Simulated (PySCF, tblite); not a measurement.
A complex of carbon monoxide and 2 × ammonia

A gas-phase complex of carbon monoxide and 2 × ammonia; neutral, singlet. The structure comes from a short search (6 tight-binding starts) and was relaxed by PBE0-D3(BJ)/def2-SVPD; another way of binding may lie lower. No frequency run checks that it is a minimum.

Parts: 1 = carbon monoxide ([C-]#[O+]), atoms 1–2; 2 = ammonia (N), atoms 3–6; 3 = ammonia (N), atoms 7–10.

Coordinates in Å:
```
C1      0.605    0.357   -0.168
O2      0.228   -0.677    0.084
N3      2.301    1.310    2.699
H4      2.810    1.528    1.847
H5      2.106    0.306    2.698
H6      1.412    1.799    2.642
N7      1.745   -1.862    2.863
H8      2.582   -2.278    3.263
H9      0.990   -2.018    3.524
H10     1.519   -2.383    2.021
```

| contact | kind (by geometry) | distance (Å) | angle (°) |
| --- | --- | --- | --- |
| H5···N7 | hydrogen bond | 2.203 | 175 |

Interaction energies are complex less parts, with the parts frozen as they stand in it; counterpoise-corrected, in kcal/mol (PySCF).

**Question.** How strongly do the parts interact, level by level?

**Answer.** 
| level | interaction | superposition error removed |
| --- | --- | --- |
| wB97M-D3(BJ)/def2-TZVPD | -4.15 | -0.32 |
| PBE0-D3(BJ)/def2-TZVPD | -4.70 | -0.27 |

**Question.** What holds them together? Decompose the wB97M-D3(BJ)/def2-TZVPD energy: frozen parts, their antisymmetrised product, then relaxation.

**Answer.** electrostatic -7.3, Pauli repulsion +7.2, orbital relaxation -2.6, dispersion correction -1.8 kcal/mol, which sum to the value before the counterpoise correction; the Pauli term holds the exchange-correlation of the frozen density too. Of the attraction, 63 % is electrostatic, 22 % is orbital relaxation, 15 % is dispersion correction.

The parts were also relaxed and run alone, at the levels used for the complex: shieldings by PBE0/pcSseg-2.

**Question.** What does binding change?

**Answer.** 
```
             property  alone  in the complex  change
       N3–H5 bond (Å)  1.016           1.023  +0.007
shielding of H5 (ppm)  31.49           28.03   -3.45
shielding of N7 (ppm)  262.5           254.1    -8.4
shielding of N3 (ppm)  262.5           251.2   -11.3
```

Timing: 4 timed runs behind this (inputs of 10 atoms) needed 10 to 50 s of wall time each, on one thread of Arm Neoverse V1. For example: PBE0/pcSseg-2 NMR shielding in PySCF, 21 s. The hosts were shared, so the times are rough.
